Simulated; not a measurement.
Input file for the program: R-CCSD(T)/aug-cc-pVDZ on C2H2 (SMILES C#C) with ghost functions, monomers drawn apart or pushed together.

Input:
```yaml
crystal:
  periodic: [false, false, false]
  atoms:
    - {symbol: C, position_ang: [-0.90170234, -0.13644144, 0.23429831]}
    - {symbol: C, position_ang: [0.23327355, 0.02094879, -0.11132190]}
    - {symbol: H, position_ang: [-1.90938427, -0.27599476, 0.54167998]}
    - {symbol: H, position_ang: [1.24149735, 0.16059771, -0.41688410]}
basis:
  gaussian:
    orbitals: aug-cc-pVDZ
    ghost_atoms:
      - {symbol: H, position_ang: [0.69585852, 0.11871375, 3.47161338]}
      - {symbol: H, position_ang: [0.91338866, 0.15590442, 4.18292658]}
magnetization: {spin_polarized: false}
correlation: {method: ccsd_t, electrons: outside_noble_gas}
scf: {lower_state_search: off}
```

The log:

```
WARN dft: RAYON_NUM_THREADS=2 ignored (pool sized by the plan → 2); use --threads N
Functional definition: HF
these checks for a lower state are left out or cut short: stability, starts, cluster_reference, orbital_swaps, neighbouring_geometries, increment
integrals: 0.07 GiB planned
814 factors; integrals over basis functions are off by at most 9.5e-4 eV
mean field: 0.12 GiB planned
mean field evaluation 1: about -2089.0861 eV, gradient 2.3e1 eV
mean field evaluation 2: about -2089.0863 eV, gradient 2.3e1 eV
mean field evaluation 4: about -2090.6057 eV, gradient 1.6e0 eV
mean field evaluation 8: about -2090.6156 eV, gradient 3.5e-5 eV
mean field -2090.61563726 eV, -76.8287075990 hartree, gradient 1.6e-6 eV, S^2 0.000000; 0 other end points of the search recorded, 0 dependent functions left out
2 core orbitals not correlated
reference -2090.61563726 eV, -76.8287075990 hartree; 5, 5 occupied and 75, 75 virtual orbitals, 814 factors
second order -7.12814249 eV of doubles, -0.00000000 eV of singles
coupled cluster: 0.24 GiB planned
cycle   1  -7.27807731 eV  change   -1.5e-1 eV  update   6.5e-2
cycle   2  -7.50919375 eV  change   -2.3e-1 eV  update   2.2e-2
cycle   3  -7.56387965 eV  change   -5.5e-2 eV  update   1.0e-2
cycle   4  -7.56957365 eV  change   -5.7e-3 eV  update   3.1e-3
cycle   5  -7.57076888 eV  change   -1.2e-3 eV  update   7.5e-4
cycle   6  -7.57086047 eV  change   -9.2e-5 eV  update   2.0e-4
cycle   7  -7.57092452 eV  change   -6.4e-5 eV  update   4.5e-5
cycle   8  -7.57094601 eV  change   -2.1e-5 eV  update   1.5e-5
cycle   9  -7.57094304 eV  change    3.0e-6 eV  update   4.2e-6
perturbative correction -0.32964235 eV, -0.0121141329 hartree
Total energy: -2098.51622265 eV, -77.1190487571 hartree
Checks for a lower state left out: stability, starts, cluster_reference, orbital_swaps, neighbouring_geometries, increment
```

Self-consistency was reached.

Cost: roughly 3 core-seconds.
